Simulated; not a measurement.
InAgO2 (R-3m, No. 166) was calculated with HSE06+SOC (PAW).

Settings: plane-wave cutoff 460 eV, 8×8×8 k mesh, Fermi–Dirac smearing 0.01 eV, PAW data made under PBE.

Cell (measured lattice):

AgInO2 is modelled in the trigonal space group R-3m, hexagonal axes (No. 166), Pearson symbol hR4. Lattice parameters: a = b = 3.2768 Å, c = 18.8779 Å, α = β = 90.00°, γ = 120.00°. Ag on 3a sees 2 O at 2.077 Å (linear). O on 6c has 1 Ag at 2.077 Å and 3 In at 2.173 Å (tetrahedral). In on 3b sees 6 O at 2.173 Å (octahedral). (Neighbours: up to the widest gap in distance over summed covalent radii, below 1.35, at either atom; cation-cation and far metal-metal contacts left out.)
(The calculation used a cell of 4 atoms; values per cell refer to that cell.)

Give the computed band gap and smallest direct gap on the k points sampled.


band gap: 1.65 eV (on the SCF k mesh) (indirect)
smallest direct gap on the k points sampled: 2.55 eV

Note: cell and atoms aren't relaxed at this level (pressure 1.3 GPa).

Computed values are for the static lattice.

It cost very roughly 27 core-minutes of CPU time.
